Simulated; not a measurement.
Gas-phase reaction in SMILES: P#P [phosphanylidynephosphane] → P#P as doublet, charge -1 (an electron is taken up)

Wanted: adiabatic electron affinity (0 K, with zero-point energies), in eV. Positive where the reaction releases energy. Set-up: non-relativistic; no spin-orbit coupling; open shells spin-unrestricted. Ab initio and DFT rows: single points at B3LYP-D3(BJ) geometries, with unscaled harmonic terms from B3LYP/6-31G* at its own minima. Anions need diffuse functions, which STO-3G, LANL2DZ, def2-SVP, cc-pVDZ and Pople sets without + lack. A UHF reference is markedly spin-contaminated in at least one set, which strains HF and MP2. The Hartree-Fock reference of P#P is unstable towards a lower, spin-broken solution. The spin state of an ion or metal species was assumed, not searched.

| species | coefficient | E at HF/3-21G, Eh | E at B3LYP/def2-TZVPD, Eh | zero-point energy, kcal/mol |
|---|---|---|---|---|
| P#P | +1 | -677.97606 | -682.74679 | 1.14 |
| P#P as doublet, charge -1 | -1 | -677.99385 | -682.76831 | 0.95 |

 1 Eh = 27.2114 eV and 1 eV = 23.0605 kcal/mol.

Work the quantity out at each level.


- HF/3-21G: the sum of coefficient times E is 0.01779 Eh, or 0.484 eV; the thermal terms add 0.008. Result: 0.49 eV.
- B3LYP/def2-TZVPD: the sum of coefficient times E is 0.02152 Eh, or 0.586 eV; the thermal terms add 0.008. Result: 0.59 eV.
